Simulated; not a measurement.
Basis-set extrapolation for C5H9N (`C1=CCNCC1`) (PBE0-D4/def2-TZVP geometry, frozen core). Multiplicity 1, RHF reference.

|  | def2-TZVPP | def2-QZVPP |
| --- | --- | --- |
| HF | -249.094393 | -249.105764 |
| MP2 correlation | -1.038254 | -1.105084 |
| CCSD(T) correlation | -1.132888 | not run |

Energies in hartree. Use E(X) = E(∞) + A·exp(−7.88·√X) for Hartree–Fock and E(X) = E(∞) + B·X^(−2.97) for correlation, with X = 3 and 4, and add CCSD(T) minus MP2 of the smaller set to the MP2 limit.

**Question.** What is the CCSD(T) energy at the basis-set limit?

**Answer.** HF limit: -249.105764 + (-0.011371) × 0.13774 = -249.10733. MP2 limit: -1.105084 + (-0.066830) × 0.74074 = -1.15459. Higher-order term: -1.132888 − (-1.038254) = -0.09463. Total: -250.35655 hartree, 3.52 eV below CCSD(T)/def2-TZVPP.

Wall-clock time of a run on this molecule: PBE0-D4/def2-TZVP vibrational analysis, 99 s. It ran on one NVIDIA H100 GPU, with 2 threads of AMD EPYC 7R13. Shared host and GPU; development build.
